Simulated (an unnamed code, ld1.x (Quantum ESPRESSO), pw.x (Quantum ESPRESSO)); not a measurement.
# What a changed setting does to a pw.x run (bcc At)

Potential: norm-conserving Troullier–Martins (Kleinman–Bylander form), ld1.x (Quantum ESPRESSO) 7.5, PBEsol; core [Xe] 4f14, reference 5d10 6s2 6p5; waves: 6p (bound): rc 1.85 bohr; 5d (bound): rc 1.90 bohr; 6s (bound): rc 1.45 bohr; local part: the s channel; core correction: a·sin(br)/r model core, default radius (core density twice the valence density).

The reference run (k-mesh 11³, cutoffs 170/680 Ry, Fermi–Dirac 0.01 Ry, mixing_beta 0.4, conv_thr 1e-9, no spin) gives 0.27 GPa at 37.183 Å³/atom, where all-electron LAPW gives -0.13 GPa. This run, with its own iteration cap, changes ecutrho/ecutwfc to 1.2, a wrong or extreme entry chosen on purpose.

```
&control
  calculation='scf', prefix='x', pseudo_dir='./', outdir='./tmp', tstress=.true., disk_io='none'
/
&system
  ibrav=0, nat=1, ntyp=1, ecutwfc=170, ecutrho=204, nbnd=17,
  occupations='smearing', smearing='fd', degauss=0.01
/
&electrons
  conv_thr=1e-09, mixing_beta=0.4, electron_maxstep=70
/
ATOMIC_SPECIES
At 1.0 At.UPF
CELL_PARAMETERS angstrom
  -2.10262333 2.10262333 2.10262333
  2.10262333 -2.10262333 2.10262333
  2.10262333 2.10262333 -2.10262333
ATOMIC_POSITIONS crystal
At 0.0000 0.0000 0.0000
K_POINTS automatic
11 11 11 0 0 0
```

```bash
pw.x < At.scf.in > At.scf.out
```

Question: How does the run end?

Answer: It converges in 6 iterations; the free energy moves by -14.0 meV/atom and the pressure by -0.02 GPa. Below 4 the density is truncated and F is no longer variational, so a small shift in one case is no licence.

```
Message from routine set_cutoff:
     ecutrho < 4*ecutwfc, are you sure?
     Message from routine setup:
     using ibrav=0 with symmetry is DISCOURAGED, use correct ibrav instead
     lattice parameter (alat)  =       6.8821  a.u.
     unit-cell volume          =     250.9233 (a.u.)^3
     number of electrons       =        17.00
     number of Kohn-Sham states=           17
     kinetic-energy cutoff     =     170.0000  Ry
     charge density cutoff     =     204.0000  Ry
     scf convergence threshold =      1.0E-09
     Exchange-correlation= PBESOL
     number of k points=    56  Fermi-Dirac smearing, width (Ry)=  0.0100
     iteration #  1     ecut=   170.00 Ry     beta= 0.40
     total energy              =    -229.46206386 Ry
     estimated scf accuracy    <       0.00121717 Ry
     iteration #  2     ecut=   170.00 Ry     beta= 0.40
     total energy              =    -229.46208454 Ry
     estimated scf accuracy    <       0.00028698 Ry
     iteration #  3     ecut=   170.00 Ry     beta= 0.40
     total energy              =    -229.46210847 Ry
     estimated scf accuracy    <       0.00001255 Ry
     iteration #  4     ecut=   170.00 Ry     beta= 0.40
     total energy              =    -229.46210956 Ry
     estimated scf accuracy    <       0.00000025 Ry
     iteration #  5     ecut=   170.00 Ry     beta= 0.40
     total energy              =    -229.46210960 Ry
     estimated scf accuracy    <          5.5E-09 Ry
     iteration #  6     ecut=   170.00 Ry     beta= 0.40
     the Fermi energy is     9.2114 ev
!    total energy              =    -229.46210960 Ry
     estimated scf accuracy    <          2.4E-10 Ry
     smearing contrib. (-TS)   =      -0.00693923 Ry
     The total energy is F=E-TS. E is the sum of the following terms:
     one-electron contribution =     -80.56674668 Ry
     hartree contribution      =      47.00708733 Ry
     xc contribution           =     -63.54750059 Ry
     ewald contribution        =    -132.34801043 Ry
     convergence has been achieved in   6 iterations
          total   stress  (Ry/bohr**3)                   (kbar)     P=        2.53
     Message from routine punch:
     Nothing written, as per user request (disk_io='none')
```

The run took about 26 s on one core of a shared host (Neoverse-V2, 32 threads, 247 GiB, load 18).
